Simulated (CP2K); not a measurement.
# AlNH3O (SMILES [NH2][Al][OH]) at GFN2-xTB

Aim: the vertical ionisation energy of AlNH3O at GFN2-xTB, from 2 runs. 

Program for the calculation: CP2K 2026.2.

4 further runs of the same task are left out: 3 that didn't finish, 1 set aside as unsound or not needed. Runs told in other sessions of the task aren't counted.

## (1) Starting point

AlNH3O has 6 atoms, charge 0, and is taken as a doublet. As SMILES, `[NH2][Al][OH]`. The shape is that of a PBE0-D4/def2-TZVP optimisation. This is one conformer, not always the lowest.

Bond lengths: N1–Al2 1.769 Å, Al2–O3 1.705 Å, N1–H4 1.009 Å, N1–H5 1.006 Å, O3–H6 0.956 Å. Angles: N1–Al2–O3 116.1°, Al2–N1–H4 124.1°, Al2–N1–H5 125.0°, Al2–O3–H6 122.8°, H4–N1–H5 110.9°.

## (2) The energy at GFN2-xTB

Contents of job.inp:

```
&GLOBAL
 PROJECT job
 RUN_TYPE ENERGY
 PRINT_LEVEL MEDIUM
&END GLOBAL

&FORCE_EVAL
 METHOD QUICKSTEP
 &DFT
  MULTIPLICITY 2
  UKS T
  &QS
   METHOD XTB
   EPS_DEFAULT 1.0E-10
   &XTB
    GFN_TYPE TBLITE
    &TBLITE
     METHOD GFN2
    &END TBLITE
    CHECK_ATOMIC_CHARGES F
   &END XTB
  &END QS
  &POISSON
   PERIODIC NONE
   POISSON_SOLVER ANALYTIC
  &END POISSON
  &SCF
   SCF_GUESS ATOMIC
   EPS_SCF 1.0E-07
   MAX_SCF 150
   ADDED_MOS 2
   &DIAGONALIZATION
    ALGORITHM STANDARD
   &END DIAGONALIZATION
   &MIXING
    METHOD DIRECT_P_MIXING
    ALPHA 0.4
   &END MIXING
   &SMEAR ON
    METHOD FERMI_DIRAC
    ELECTRONIC_TEMPERATURE [K] 300
    FIXED_MAGNETIC_MOMENT 1.0
   &END SMEAR
  &END SCF
  &PRINT
   &MOMENTS
    PERIODIC F
    REFERENCE COM
    MAX_MOMENT 1
   &END MOMENTS
   &MO ON
    ENERGIES T
    OCCUPATION_NUMBERS T
    NDIGITS 6
    &EACH
     QS_SCF 0
    &END EACH
    ADD_LAST NUMERIC
   &END MO
   &HIRSHFELD OFF
   &END HIRSHFELD
  &END PRINT
 &END DFT
 &SUBSYS
  &CELL
   ABC 19.4 17.5 19
   PERIODIC NONE
  &END CELL
  &COORD
   N      8.490400     8.871200     8.639200
   Al    10.009500     9.232300     9.470700
   O     10.608400     8.012500    10.501200
   H      7.980000     8.007400     8.742800
   H      8.019600     9.492600     8.003200
   H     11.420000     8.105900    10.996800
  &END COORD
 &END SUBSYS
&END FORCE_EVAL
```

The run is started by

```bash
$ OMP_NUM_THREADS=1 cp2k.psmp -i job.inp -o job.out
```

Output:

```text
CP2K| version string:                                       CP2K version 2026.2
[...]
 GLOBAL| Method name                                                        CP2K
[...]
 GLOBAL| Run type                                                         ENERGY
[...]
                             - Atoms:                                          6
[...]
                             - Spherical basis functions:                     20
[...]
 Number of electrons:                                                          9
[...]
  *** SCF run converged in    18 steps ***
[...]
  Fermi energy:                                                -0.26587525694462
[...]
 TB_DIPOLE| Moment [Debye]          0.63370620       1.27766608      -0.23453384
 TB_DIPOLE| Derivative [a.u.]       0.00000000       0.00000000       0.00000000
[...]
 ENERGY| Total FORCE_EVAL ( QS ) energy [hartree]             -9.607193177739234
[...]
```

Run time: 0.91 s. Hardware: 1 thread of Intel Xeon Platinum 8488C (Sapphire Rapids), shared host; peak memory 0.19 GiB.

## (3) The singlet cation, same level

Contents of molecule.inp:

```
&global
   project_name molecule
   run_type ENERGY
   print_level MEDIUM
&end

&force_eval
   method QS
   &dft
      charge 1
      &qs
         method XTB
         eps_default 1.0E-10
         &xtb
            gfn_type TBLITE
            &tblite
               method GFN2
            &end
            check_atomic_charges F
         &end
      &end
      &poisson
         periodic NONE
         poisson_solver ANALYTIC
      &end
      &scf
         scf_guess ATOMIC
         eps_scf 1.0E-07
         max_scf 150
         added_mos 2
         &diagonalization
            algorithm STANDARD
         &end
         &mixing
            method DIRECT_P_MIXING
            alpha 0.4
         &end
         &smear ON
            method FERMI_DIRAC
            electronic_temperature [K] 300
         &end
      &end
      &print
         &moments
            periodic F
            reference COM
            max_moment 1
         &end
         &mo ON
            energies T
            occupation_numbers T
            ndigits 6
            &each
               qs_scf 0
            &end
            add_last NUMERIC
         &end
         &hirshfeld OFF
         &end
      &end
   &end
   &subsys
      &cell
         abc 19.4 17.5 19
         periodic NONE
      &end
      &coord
         N      8.490400     8.871200     8.639200
         Al    10.009500     9.232300     9.470700
         O     10.608400     8.012500    10.501200
         H      7.980000     8.007400     8.742800
         H      8.019600     9.492600     8.003200
         H     11.420000     8.105900    10.996800
      &end
   &end
&end
```

The run is started by

```bash
$ OMP_NUM_THREADS=1 cp2k.psmp molecule.inp > molecule.out
```

Output:

```text
CP2K| version string:                                       CP2K version 2026.2
[...]
 GLOBAL| Method name                                                        CP2K
[...]
 GLOBAL| Run type                                                         ENERGY
[...]
                             - Atoms:                                          6
[...]
                             - Spherical basis functions:                     20
[...]
 Number of electrons:                                                         16
[...]
  *** SCF run converged in    28 steps ***
[...]
  Fermi energy:                                                -0.62685363356317
[...]
 TB_DIPOLE| Moment [Debye]         -0.47841945       1.33000380      -1.00666012
 TB_DIPOLE| Derivative [a.u.]       0.00000000       0.00000000       0.00000000
[...]
 ENERGY| Total FORCE_EVAL ( QS ) energy [hartree]             -9.141423387291177
[...]
```

Wall time 0.95 s (1 thread of Intel Xeon Platinum 8488C (Sapphire Rapids), shared host); peak memory 0.19 GiB.

## (4) Results

At GFN2-xTB:

```
                                                 quantity         value
                             doublet AlNH3O: total energy   -9.60719 Eh
doublet AlNH3O: dipole moment (from atomic charges alone)        1.45 D
       doublet AlNH3O: HOMO energy (highest over α and β)      -8.49 eV
        doublet AlNH3O: LUMO energy (lowest over α and β)      -7.94 eV
                        doublet AlNH3O: dispersion energy  -5.20 kJ/mol
                             singlet cation: total energy   -9.14142 Eh
                              singlet cation: HOMO energy     -17.31 eV
                              singlet cation: LUMO energy     -16.80 eV
                            singlet cation: HOMO–LUMO gap       0.51 eV
                        singlet cation: dispersion energy  -4.32 kJ/mol
       vertical ionisation energy (to the singlet cation)     12.674 eV
```

In words: The vertical ionisation energy comes to 12.67 eV (1223 kJ/mol). Only the singlet of the ionised species was computed; a triplet could lie lower. xTB total energies overstate such differences by several eV unless an empirical shift is taken off; none is applied here. The dipole (doublet AlNH3O) comes from point charges on the atoms alone, without atomic dipoles, so it is partial.
